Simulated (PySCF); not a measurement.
Indirect couplings

Molfile (atoms numbered from 1):
```
C3H3NO
     RDKit          3D

  8  7  0  0  0  0  0  0  0  0999 V2000
   -0.9251   -0.2068    0.1106 C   0  0  0  0  0  0  0  0  0  0  0  0
    0.3060    0.6407   -0.0351 C   0  0  0  0  0  0  0  0  0  0  0  0
    0.3357    1.8422   -0.0315 O   0  0  0  0  0  0  0  0  0  0  0  0
    1.5094   -0.1687   -0.1906 C   0  0  0  0  0  0  0  0  0  0  0  0
    2.4400   -0.8235   -0.3108 N   0  0  0  0  0  0  0  0  0  0  0  0
   -0.8201   -0.8597    0.9763 H   0  0  0  0  0  0  0  0  0  0  0  0
   -1.0351   -0.8404   -0.7689 H   0  0  0  0  0  0  0  0  0  0  0  0
   -1.8017    0.4258    0.2253 H   0  0  0  0  0  0  0  0  0  0  0  0
  1  2  1  0
  2  3  2  0
  2  4  1  0
  4  5  3  0
  1  6  1  0
  1  7  1  0
  1  8  1  0
M  END
```

Method: B3LYP/pcJ-1//GFN2-xTB, PySCF; isolated molecule, single conformer, non-relativistic. Couplings are averaged over pairs made equivalent by symmetry, fast rotation or ring inversion, so a value needn't be that of the named pair in this geometry, while other rotamers aren't included; one pair stands for each set, and the list holds those of at least 0.8 Hz over up to four bonds.

Isotopes: 13C, 1H, 17O, 15N. Couplings to quadrupolar nuclei such as 17O and 33S are rarely resolved in practice.

```
  pair  bonds  J (Hz)
C1, C2      1    50.7
C1, H6      1   136.8
C2, O3      1       ?
C2, C4      1    81.2
C4, N5      1   -18.8
C1, O3      2    -0.9
C1, C4      2    21.6
C2, N5      2       ?
C2, H6      2       ?
O3, C4      2    -4.0
H6, H7      2   -16.0
O3, N5      3     3.8
O3, H6      3       ?
C4, H6      3     2.4
```

**Question.** Estimate the withheld couplings, with signs.

**Answer.** 
- 1J(C2,O3) = 29.7 Hz (bond length 1.202 Å)
- 2J(C2,N5) = 2.7 Hz (angle at C4 179°)
- 2J(C2,H6) = -6.1 Hz
- 3J(O3,H6) = -2.0 Hz (mean over equivalent pairs that range from -2.5 to -1.0 Hz in this conformer)

Time and hardware: the B3LYP/pcJ-1 indirect spin-spin coupling run behind this (8 atoms in its input) took 16 s of wall time on one thread (processor not recorded).
